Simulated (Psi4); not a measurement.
# SiNH4 (SMILES N[SiH2]): levels of theory compared

Aim: a comparison of 5 runs (UHF/3-21G, UMP2/STO-3G, UMP2/def2-TZVP, OREMP2/LANL2DZ, UOMP2/cc-pVDZ) of SiNH4. 

Program for the calculation: Psi4 1.11.

2 further runs of the same task are left out: 2 set aside as unsound or not needed.

## 1. Starting point

The species is SiNH4 (6 atoms), meant as a doublet with charge 0. As SMILES, `N[SiH2]`. The coordinates come from a PBE0-D4/def2-TZVP relaxation. This is one conformer, not always the lowest.

Bond lengths: N1–Si2 1.725 Å, N1–H3 1.008 Å, N1–H4 1.008 Å, Si2–H5 1.493 Å, Si2–H6 1.493 Å. Angles: N1–Si2–H5 107.3°, N1–Si2–H6 107.3°, Si2–N1–H3 119.9°, Si2–N1–H4 119.9°, H5–Si2–H6 110.5°, H3–N1–H4 110.9°.

## 2. Energy and forces at UHF/3-21G (run 1)

The input, h4nsi.py:

```python
import psi4

psi4.set_memory('1600 MB')
psi4.set_num_threads(1)
psi4.set_output_file('run.log', False)

geom = psi4.geometry("""
0 2
N     -0.062300    -0.863500     0.020900
Si     0.307400     0.815300     0.161600
H      0.565000    -1.475900    -0.476400
H     -0.503600    -1.346500     0.787600
H      0.657400     1.307800    -1.204100
H     -0.921600     1.498900     0.664300
symmetry c1
no_reorient
no_com
""")

options = {'basis': '3-21G', 'reference': 'uhf', 'puream': True, 'e_convergence': 1e-09, 'd_convergence': 1e-08, 'scf_type': 'pk', 'maxiter': 200}
psi4.set_options(options)

result, w = psi4.gradient('hf', return_wfn=True)
psi4.oeprop(w, 'QUADRUPOLE', 'MAYER_INDICES', 'MULLIKEN_CHARGES', title='HF')
print('gradient / Eh bohr^-1')
print(result.np.round(6))
print(f'energy = {w.energy():.10f} Eh')
for k, v in sorted(psi4.core.scalar_variables().items()):
    print(f'{k:45s} {v:18.10f}')
```

On the command line:

```console
python h4nsi.py
```

run.log:

```text
[...]
  Running in c1 symmetry.
[...]
  Nuclear repulsion =   57.591071215368189
[...]
  Multiplicity = 2
[...]
  Nalpha       = 13
  Nbeta        = 12
[...]
    Number of basis functions: 30
[...]
   @UHF iter   1:  -343.78567329915381   -6.25275e-01   1.07123e-02 DIIS/ADIIS
[...]
   @UHF iter  13:  -343.83761547774009   -2.27374e-12   9.19396e-09 DIIS
[...]
   @S^2 Observed:                7.539323065E-01
[...]
  @UHF Final Energy:  -343.83761547774009
   => Energetics <=
    Nuclear Repulsion Energy =             57.5910712153681885
    One-Electron Energy =                -589.8470225397978766
    Two-Electron Energy =                 188.4183358466895868
    Total Energy =                       -343.8376154777400870
  UHF NO Occupations:
  HONO-2 :   11  A 1.9998113
  HONO-1 :   12  A 1.9983836
[...]
  -Total Gradient:
     Atom            X                  Y                   Z
    ------   -----------------  -----------------  -----------------
       1       -0.007595804823     0.025921126559    -0.009084690273
       2        0.001525298233    -0.017964756563     0.003096146433
       3        0.005814195670    -0.001569189402     0.001501842067
       4        0.002307181180    -0.001148440374     0.005651109553
       5       -0.000656497952    -0.002670277024    -0.001009686399
       6       -0.001394372308    -0.002568463196    -0.000154721380
[...]
 Multipole Moments:
 ------------------------------------------------------------------------------------
     Multipole            Electronic (a.u.)      Nuclear  (a.u.)        Total (a.u.)
 ------------------------------------------------------------------------------------
 L = 1.  Multiply by 2.5417464519 to convert [e a0] to [Debye]
 Dipole X            :         -6.5941947            6.9252793            0.3310846
 Dipole Y            :        -10.6088355           10.1175937           -0.4912418
 Dipole Z            :         -3.7897102            4.1197919            0.3300817
 Magnitude           :                                                    0.6781515
 L = 2.  Multiply by 1.3450342976 to convert [e a0^2] to [Debye ang]
 Quadrupole XX       :        -28.0633560           11.4433164          -16.6200396
 Quadrupole XY       :        -11.8345675           11.4555218           -0.3790457
[...]
```

The script printed:

```text
gradient / Eh bohr^-1
[[-0.007596  0.025921 -0.009085]
 [ 0.001525 -0.017965  0.003096]
 [ 0.005814 -0.001569  0.001502]
 [ 0.002307 -0.001148  0.005651]
 [-0.000656 -0.00267  -0.00101 ]
 [-0.001394 -0.002568 -0.000155]]
energy = -343.8376154777 Eh
CURRENT ENERGY                                   -343.8376154777
CURRENT REFERENCE ENERGY                         -343.8376154777
DD SOLVATION ENERGY                                 0.0000000000
HF KINETIC ENERGY                                 343.4368056355
HF POTENTIAL ENERGY                              -687.2744211132
HF TOTAL ENERGY                                  -343.8376154777
HF VIRIAL RATIO                                     2.0011670556
NUCLEAR REPULSION ENERGY                           57.5910712154
ONE-ELECTRON ENERGY                              -589.8470225398
PCM POLARIZATION ENERGY                             0.0000000000
PE ENERGY                                           0.0000000000
SCF ITERATION ENERGY                             -343.8376154777
SCF ITERATIONS                                     13.0000000000
SCF TOTAL ENERGY                                 -343.8376154777
TWO-ELECTRON ENERGY                               188.4183358467
```

Run time: 1.6 s. Hardware: 1 thread of Intel Xeon at 2.60GHz (Ice Lake), shared host; peak memory 0.18 GiB.

## 3. A single-point energy at UMP2/STO-3G (run 2)

The input, calc.py:

```python
import psi4

psi4.set_memory(1600000000)
psi4.set_num_threads(1)
psi4.set_output_file('psi4.out', False)

molecule = psi4.geometry("""
0 2
N
Si 1 1.724774
H 1 1.007892 2 119.88443
H 1 1.007901 3 110.89542 2 -146.56269
H 2 1.493383 1 107.25545 3 48.88236
H 2 1.493472 5 110.47088 1 -116.58085
units angstrom
symmetry c1
no_reorient
no_com
""")

psi4.set_options({
    'basis': 'STO-3G',
    'reference': 'uhf',
    'puream': True,
    'e_convergence': 1e-09,
    'd_convergence': 1e-08,
    'scf_type': 'pk',
    'num_frozen_docc': 6,
    'mp2_type': 'conv',
    'maxiter': 200,
})

e, wfn = psi4.energy("mp2", return_wfn=True)
print('E =', round(e, 9))
```

On the command line:

```console
python calc.py
```

psi4.out:

```text
[...]
  Running in c1 symmetry.
[...]
  Nuclear repulsion =   57.591059369593879
[...]
  Multiplicity = 2
[...]
  Nalpha       = 13
  Nbeta        = 12
[...]
    Number of basis functions: 18
[...]
   @UHF iter   1:  -341.59359753049267   -1.78072e+00   8.52275e-03 ADIIS/DIIS
[...]
   @UHF iter  12:  -341.61249717447265   -1.02318e-12   9.29911e-09 DIIS
[...]
   @S^2 Observed:                7.516195636E-01
[...]
    Orbital Energies [Eh]
    ---------------------
    Alpha Occupied:
       1A    -67.926499     2A    -15.232992     3A     -5.922176
       4A     -3.956902     5A     -3.941296     6A     -3.941116
       7A     -1.049670     8A     -0.655533     9A     -0.572319
      10A     -0.444749    11A     -0.403831    12A     -0.370104
      13A     -0.200530
    Alpha Virtual:
      14A      0.523105    15A      0.544597    16A      0.546042
      17A      0.748784    18A      0.792576
    Beta Occupied:
[...]
  @UHF Final Energy:  -341.61249717447265
   => Energetics <=
    Nuclear Repulsion Energy =             57.5910593695938786
    One-Electron Energy =                -589.6262046258341343
    Two-Electron Energy =                 190.4226480817676475
    Total Energy =                       -341.6124971744726508
  UHF NO Occupations:
  HONO-2 :   11  A 1.9999479
  HONO-1 :   12  A 1.9992807
[...]
 Multipole Moments:
 ------------------------------------------------------------------------------------
     Multipole            Electronic (a.u.)      Nuclear  (a.u.)        Total (a.u.)
 ------------------------------------------------------------------------------------
 L = 1.  Multiply by 2.5417464519 to convert [e a0] to [Debye]
 Dipole X            :          1.3113623           -0.7375598            0.5738025
 Dipole Y            :          0.4318974           -0.2430217            0.1888757
 Dipole Z            :          1.0707493           -1.0670146            0.0037347
 Magnitude           :                                                    0.6041004
[...]
	SCS-MP2 Total Energy (a.u.)        :  -341.69756906482405
	SOS-MP2 Total Energy (a.u.)        :  -341.69497171560306
	SCSN-MP2 Total Energy (a.u.)       :  -341.62621117835931
[...]
	SOS-PI-MP2 Total Energy (a.u.)     :  -341.70871747245809
[...]
	MP2 Total Energy (a.u.)            :  -341.68901800641083
[...]
```

On the terminal:

```text
E = -341.689018006
```

It took 1.6 s on 1 thread of Intel Xeon at 2.60GHz (Ice Lake), shared host; peak memory 0.18 GiB.

Runs 3 to 4 aren't shown in full; the table further down has their settings and results.

## 4. Energy and one-electron properties at UOMP2/cc-pVDZ (fitted SCF) (run 5)

The input, h4nsi.xyz:

```xyz
6
H4NSi
N     -0.062300    -0.863500     0.020900
Si     0.307400     0.815300     0.161600
H      0.565000    -1.475900    -0.476400
H     -0.503600    -1.346500     0.787600
H      0.657400     1.307800    -1.204100
H     -0.921600     1.498900     0.664300
```

The input, h4nsi.py:

```python
import psi4

psi4.set_memory('1600 MB')
psi4.set_num_threads(1)
psi4.core.set_output_file('psi4.out', False)

with open('h4nsi.xyz') as f:
    atoms = ''.join(f.readlines()[2:])
molecule = psi4.geometry('0 2\n' + atoms + 'symmetry c1')

psi4.set_options({
    'basis': 'cc-pVDZ',
    'reference': 'uhf',
    'scf_type': 'df',
    'mp2_type': 'conv',
})

E, wfn = psi4.energy('omp2', return_wfn=True)
psi4.oeprop(wfn, 'QUADRUPOLE', 'DIPOLE', title='OMP2')
print('E =', round(E, 9))
```

On the command line:

```console
python h4nsi.py
```

psi4.out:

```text
[...]
  Running in c1 symmetry.
[...]
  Nuclear repulsion =   57.591071215368189
[...]
  Multiplicity = 2
[...]
  Nalpha       = 13
  Nbeta        = 12
[...]
    Number of basis functions: 52
[...]
   @DF-UHF iter   1:  -345.60292016459016   -5.77766e-01   7.44279e-03 ADIIS/DIIS
[...]
   @DF-UHF iter  13:  -345.68629780388250   -5.34328e-12   8.44173e-09 DIIS
[...]
   @S^2 Observed:                7.556239627E-01
[...]
  @DF-UHF Final Energy:  -345.68629780388250
   => Energetics <=
    Nuclear Repulsion Energy =             57.5910712153681885
    One-Electron Energy =                -592.0530571612689528
    Two-Electron Energy =                 188.7756881420182822
    Total Energy =                       -345.6862978038824963
  UHF NO Occupations:
  HONO-2 :   11  A 1.9995854
  HONO-1 :   12  A 1.9978064
[...]
	SCS-MP2 Total Energy (a.u.)        :  -345.95982509723854
	SOS-MP2 Total Energy (a.u.)        :  -345.96077234267710
[...]
	MP2 Total Energy (a.u.)            :  -345.96115930875783
[...]
	SCS-OMP2 Total Energy (a.u.)       :  -345.96249806508365
	SOS-OMP2 Total Energy (a.u.)       :  -345.94159712560042
[...]
	OMP2 Total Energy (a.u.)           :  -345.96115930873276
[...]
 Multipole Moments:
 ------------------------------------------------------------------------------------
     Multipole            Electronic (a.u.)      Nuclear  (a.u.)        Total (a.u.)
 ------------------------------------------------------------------------------------
 L = 1.  Multiply by 2.5417464519 to convert [e a0] to [Debye]
 Dipole X            :          0.9225047           -0.7994702            0.1230345
 Dipole Y            :          0.2295332           -0.8710430           -0.6415099
 Dipole Z            :          0.7558766           -0.5862640            0.1696126
 Magnitude           :                                                    0.6748636
 L = 2.  Multiply by 1.3450342976 to convert [e a0^2] to [Debye ang]
 Quadrupole XX       :        -26.2679139            9.5505027          -16.7174112
 Quadrupole XY       :         -9.0015524            8.6806902           -0.3208622
[...]
```

Standard output:

```text
E = -345.961159309
```

Run time: 15 s. Hardware: 1 thread of Intel Xeon at 2.60GHz (Ice Lake), shared host; peak memory 0.25 GiB.

## 5. Overview of the runs

| run | level | task | frozen core orbitals | energy (Eh) | HOMO energy (eV) | LUMO energy (eV) | ⟨S²⟩ | wall time |
| --- | --- | --- | --- | --- | --- | --- | --- | --- |
| 1 | UHF/3-21G | gradient | 0 | -343.837615 | -7.89 | 1.87 | 0.754 | 1.6 s |
| 2 | UMP2/STO-3G | energy | 6 | -341.689018 | -5.46 | 6.59 | 0.752 | 1.6 s |
| 3 | UMP2/def2-TZVP | energy | 6 | -346.039885 | -8.30 | 1.92 | 0.756 | 5.7 s |
| 4 | OREMP2/LANL2DZ (density fitting, core potential, density fitting for correlation, Cartesian functions) | energy | 0 | -60.652882 | -8.19 | 1.68 | 0.754 | 5.1 s |
| 5 | UOMP2/cc-pVDZ (fitted SCF) | properties | 0 | -345.961159 | -8.12 | 2.17 | 0.756 | 15 s |

## 6. Outcome

```
                                                         quantity          value
                                              run 5: total energy  -345.96116 Eh
                        run 5: dipole moment (correlated density)         1.72 D
run 5: HOMO energy (Hartree–Fock orbitals) (highest over α and β)       -8.12 eV
 run 5: LUMO energy (Hartree–Fock orbitals) (lowest over α and β)        2.17 eV
                                        run 5: correlation energy     -274.9 mEh
                         run 5: ⟨S²⟩ of the reference determinant          0.756
```

What this shows: Some runs of one species differ in core potentials or relativity; totals across that change don't compare. In run 2 the basis is minimal, so the values are rough. All runs together took 29 s, the longest 15 s.
